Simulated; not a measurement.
# [AlH4]− (SMILES [AlH4-]) at 6 levels

Wanted: a comparison of 6 runs (HF/6-31G, UHF/6-31G, BHLYP/3-21G, HSE06/6-31G, CCSD/6-31G, FCI/6-31G) of [AlH4]−. 

The results are computed with an electronic-structure code.

2 further runs of the same task are left out: 2 set aside as unsound or not needed.

**1. The molecule**

[AlH4]− has 5 atoms, charge -1, and is taken as a singlet. As SMILES, `[AlH4-]`. The H2–Al1 distance was set to 2.034 Å, away from the relaxed value.

Bond lengths: Al1–H3 1.628 Å, Al1–H4 1.628 Å, Al1–H5 1.627 Å. Angles: H3–Al1–H4 109.5°, H3–Al1–H5 109.4°, H4–Al1–H5 109.6°.

**2. A single-point energy at HF/6-31G (run 1)**

File job.yaml:

```yaml
crystal:
  periodic: [false, false, false]
  atoms:
    - {symbol: Al, position_ang: [-0.360868, 0.126130, -0.140439]}
    - {symbol: H, position_ang: [1.443510, -0.504270, 0.556410]}
    - {symbol: H, position_ang: [-1.543818, -0.478430, 0.799771]}
    - {symbol: H, position_ang: [-0.564688, -0.391060, -1.670069]}
    - {symbol: H, position_ang: [-0.417518, 1.751920, -0.103109]}
basis:
  gaussian:
    orbitals: 6-31G
total_charge: -1
hamiltonian:
  xc: hf
accuracy: high
```

Command:

```bash
$ dft run job.yaml --threads 1 --pin off --max-ram 2610MiB --events-out events.jsonl --progress --plain --runs-dir runs
```

The log of the run:

```text
Warning: RAYON_NUM_THREADS=1 ignored (pool sized by the plan → 1); use --threads N
Functional definition: HF
  name "HF"
  exchange = exact_x
  correlation = 0
482 factors; integrals over basis functions are off by at most 2.8e-9 eV
mean field evaluation 1: about -6643.7409 eV, gradient 7.8e0 eV
mean field evaluation 2: about -6643.7451 eV, gradient 7.8e0 eV
mean field evaluation 4: about -6644.1513 eV, gradient 2.6e-1 eV
mean field evaluation 8: about -6644.1523 eV, gradient 6.3e-4 eV
mean field -6644.15229687 eV, -244.1680933418 hartree, gradient 1.1e-8 eV, S^2 0.000000; 0 other end points of the search recorded, 0 dependent functions left out
reference -6644.15229687 eV, -244.1680933418 hartree; 9, 9 occupied and 12, 12 virtual orbitals, 482 factors
Total energy: -6644.15229687 eV, -244.1680933418 hartree
```

Run time: 0.18 s. Hardware: 1 thread of Arm Neoverse V1, shared host.

**3. The energy at UHF/6-31G (run 2)**

File molecule.yaml:

```yaml
crystal:
  periodic: [false, false, false]
  atoms:
    - {symbol: Al, position_ang: [-0.360868, 0.126130, -0.140439]}
    - {symbol: H, position_ang: [1.443510, -0.504270, 0.556410]}
    - {symbol: H, position_ang: [-1.543818, -0.478430, 0.799771]}
    - {symbol: H, position_ang: [-0.564688, -0.391060, -1.670069]}
    - {symbol: H, position_ang: [-0.417518, 1.751920, -0.103109]}
basis:
  gaussian:
    orbitals: 6-31G
total_charge: -1
magnetization:
  spin_polarized: true
accuracy: high
hamiltonian:
  xc: hf
```

Command:

```bash
$ dft run molecule.yaml --threads 1 --pin off --max-ram 2610MiB --events-out events.jsonl --progress --plain --runs-dir runs
```

The log of the run:

```text
Warning: RAYON_NUM_THREADS=1 ignored (pool sized by the plan → 1); use --threads N
[... 4 set-up lines as earlier in the session ...]
482 factors; integrals over basis functions are off by at most 2.8e-9 eV
mean field evaluation 1: about -6643.7409 eV, gradient 5.5e0 eV
mean field evaluation 2: about -6643.7451 eV, gradient 5.5e0 eV
mean field evaluation 4: about -6644.1513 eV, gradient 1.8e-1 eV
mean field evaluation 8: about -6644.1523 eV, gradient 4.5e-5 eV
mean field -6644.15229687 eV, -244.1680933418 hartree, gradient 5.5e-9 eV, S^2 0.000000; 0 other end points of the search recorded, 0 dependent functions left out
reference -6644.15229687 eV, -244.1680933418 hartree; 9, 9 occupied and 12, 12 virtual orbitals, 482 factors
Total energy: -6644.15229687 eV, -244.1680933418 hartree
```

Wall time 0.18 s (1 thread of Arm Neoverse V1, shared host).

Runs 3 to 5 aren't shown in full; the table further down has their settings and results.

**4. A single-point energy at FCI/6-31G (run 6)**

File in.yaml:

```yaml
crystal:
  periodic: [false, false, false]
  atoms:
    - symbol: Al
      position_ang: [-0.360868, 0.126130, -0.140439]
    - symbol: H
      position_ang: [1.443510, -0.504270, 0.556410]
    - symbol: H
      position_ang: [-1.543818, -0.478430, 0.799771]
    - symbol: H
      position_ang: [-0.564688, -0.391060, -1.670069]
    - symbol: H
      position_ang: [-0.417518, 1.751920, -0.103109]
basis:
  gaussian: {orbitals: 6-31G}
total_charge: -1
correlation: {method: fci, frozen_orbitals: {Al: 5, H: 0}}
accuracy: high
```

Command:

```bash
$ dft run in.yaml --threads 1 --pin off --max-ram 2610MiB --events-out events.jsonl --progress --plain --runs-dir runs
```

The log of the run:

```text
Warning: RAYON_NUM_THREADS=1 ignored (pool sized by the plan → 1); use --threads N
[... 4 set-up lines as earlier in the session ...]
482 factors; integrals over basis functions are off by at most 2.8e-9 eV
mean field evaluation 1: about -6643.7409 eV, gradient 7.8e0 eV
mean field evaluation 2: about -6643.7451 eV, gradient 7.8e0 eV
mean field evaluation 4: about -6644.1513 eV, gradient 2.6e-1 eV
mean field evaluation 8: about -6644.1523 eV, gradient 6.3e-4 eV
mean field -6644.15229687 eV, -244.1680933418 hartree, gradient 1.1e-8 eV, S^2 0.000000; 0 other end points of the search recorded, 0 dependent functions left out
5 core orbitals not correlated: weight in the atoms' cores, before any rotation towards them, 1.000 or more for the frozen orbitals, at most 0.000 for the correlated occupied ones
reference -6644.15229687 eV, -244.1680933418 hartree; 4, 4 occupied and 12, 12 virtual orbitals, 482 factors
state -6646.32172580 eV, -244.2478183844 hartree
Total energy: -6646.32172580 eV, -244.2478183844 hartree
```

Wall time 11 s (1 thread of Arm Neoverse V1, shared host); peak memory 0.31 GiB.

**5. The series**

| run | level | frozen core orbitals | energy (Eh) | wall time |
| --- | --- | --- | --- | --- |
| 1 | HF/6-31G | – | -244.168093 | 0.18 s |
| 2 | UHF/6-31G | – | -244.168093 | 0.18 s |
| 3 | BHLYP/3-21G | – | -243.453313 | 0.93 s |
| 4 | HSE06/6-31G | – | -244.653354 | 1.4 s |
| 5 | CCSD/6-31G | 5 | -244.246369 | 0.22 s |
| 6 | FCI/6-31G | 5 | -244.247818 | 11 s |

**6. Outcome**

| quantity | value |
| --- | --- |
| run 6: total energy | -244.24782 Eh |
| run 6: correlation energy (5 core orbitals frozen) | -79.7 mEh |

Against full CI in this basis: HF +79.7 mEh; UHF +79.7 mEh; CCSD +1.4 mEh. Totals of different functionals can't be ranked against each other. All runs together took 14 s, the longest 11 s.
